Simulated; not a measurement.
A run for the program: U-CCSD(T)/cc-pVTZ on CH4 (SMILES C), a point of a bond scan (R = 1.470 Å).

Input:
```yaml
crystal:
  periodic: [false, false, false]
  atoms:
    - {symbol: C, position_ang: [0.00000000, 0.00000000, 0.00000000]}
    - {symbol: H, position_ang: [-0.95853055, -0.36910848, -1.05218000]}
    - {symbol: H, position_ang: [0.12630460, 1.08176828, 0.01282702]}
    - {symbol: H, position_ang: [-0.37572555, -0.33314761, 0.96653142]}
    - {symbol: H, position_ang: [0.95944358, -0.47520698, -0.19996584]}
basis:
  gaussian:
    orbitals: cc-pVTZ
correlation: {method: ccsd_t, electrons: outside_noble_gas}
scf: {omitted_lower_state_checks: [cluster_reference]}
magnetization: {spin_polarized: true, initial_magnetization: 0}
```

It printed:

```
WARN dft: RAYON_NUM_THREADS=2 ignored (pool sized by the plan → 2); use --threads N
Functional definition: HF
these checks for a lower state are left out or cut short: cluster_reference
integrals: 0.11 GiB planned
468 factors; integrals over basis functions are off by at most 9.9e-4 eV
mean field: 0.13 GiB planned
mean field evaluation 1: about -1091.7083 eV, gradient 1.4e1 eV
mean field evaluation 2: about -1091.7060 eV, gradient 1.4e1 eV
mean field evaluation 4: about -1092.8148 eV, gradient 1.2e0 eV
mean field evaluation 8: about -1092.8298 eV, gradient 3.8e-4 eV
mean field -1092.82977690 eV, -40.1607535546 hartree, gradient 1.1e-6 eV, S^2 0.000000; 0 other end points of the search recorded, 0 dependent functions left out
1 core orbitals not correlated
reference -1092.82977690 eV, -40.1607535546 hartree; 4, 4 occupied and 81, 81 virtual orbitals, 468 factors
second order -5.46271726 eV of doubles, -0.00000000 eV of singles
coupled cluster: 0.31 GiB planned
cycle   1  -5.85945220 eV  change   -4.0e-1 eV  update   5.4e-2
cycle   2  -6.04591402 eV  change   -1.9e-1 eV  update   1.8e-2
cycle   3  -6.07840106 eV  change   -3.2e-2 eV  update   6.8e-3
cycle   4  -6.07709058 eV  change    1.3e-3 eV  update   1.6e-3
cycle   5  -6.07727168 eV  change   -1.8e-4 eV  update   3.5e-4
cycle   6  -6.07716209 eV  change    1.1e-4 eV  update   8.4e-5
cycle   7  -6.07718172 eV  change   -2.0e-5 eV  update   2.1e-5
cycle   8  -6.07718286 eV  change   -1.1e-6 eV  update   4.4e-6
perturbative correction -0.19431617 eV, -0.0071409875 hartree
Total energy: -1099.10127593 eV, -40.3912268929 hartree
Checks for a lower state left out: cluster_reference
```

The run converged.

Cost: around 2.8 core-seconds (rough).
